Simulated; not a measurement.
Molecule: C$_{6}$H$_{12}$N, charge 0, multiplicity 2. It need not be the lowest isomer of its formula. 
Geometry from a B3LYP-D3(BJ)/def2-TZVP optimisation:
```xyz
19

C     -1.9332     0.1086    -0.0821
C     -1.2374    -1.1913     0.1215
C      0.1724    -1.1830     0.5980
C      1.0342    -0.1577    -0.1520
C      0.3441     1.2043    -0.1686
C     -1.0400     1.1255    -0.8107
N      2.3374    -0.0457     0.5059
H     -2.2063     0.5396     0.8973
H     -2.8732    -0.0322    -0.6201
H     -1.8072    -2.1111     0.1436
H      0.6180    -2.1787     0.5176
H      0.2192    -0.9109     1.6661
H      1.1198    -0.4993    -1.1958
H      0.2644     1.5623     0.8632
H      0.9689     1.9246    -0.7058
H     -0.9378     0.8252    -1.8581
H     -1.5147     2.1093    -0.8074
H      2.9371     0.5974     0.0009
H      2.8093    -0.9433     0.5196
```
Charge 0, spin multiplicity 2.


Quantity: enthalpy of formation at 298 K (from the atomisation energy, B3LYP-D3(BJ)/def2-TZVP harmonic zero-point and thermal terms from the program, and the atoms' enthalpies of formation in the G2/97 table; no spin-orbit terms, and no core term in the frozen-core levels), in kcal/mol. Valence correlation only, unless marked. UHF or UKS for open shells. No spin-orbit coupling. Non-relativistic. The coupled-cluster limit lacks core correlation, which all-electron functionals hold. Basis-set limits of correlation are two-point, X^-3; Hartree-Fock from the larger set. The bracket is a focal-point correction in the basis named.

```tsv
level	program	enthalpy of formation at 298 K (kcal/mol)
HF/cc-pVQZ	unnamed code	494.6
BLYP-D4/def2-TZVPD	unnamed code + dftd4	29.4
r2SCAN-D4/def2-TZVPD	unnamed code + dftd4	17.9
PBE0/6-31G*	unnamed code	9.5
BHLYP-D4/def2-TZVPD	unnamed code + dftd4	66.3
BHLYP/def2-TZVPD	unnamed code	77.6
r2SCAN0/def2-TZVPD	unnamed code	38.7
```

### Question
Estimate the value at RI-MP2/CBS(cc-pVTZ,cc-pVQZ)+[CCSD(T)-MP2]/cc-pVTZ as computed with an electronic-structure code.

### Answer
24.8 kcal/mol
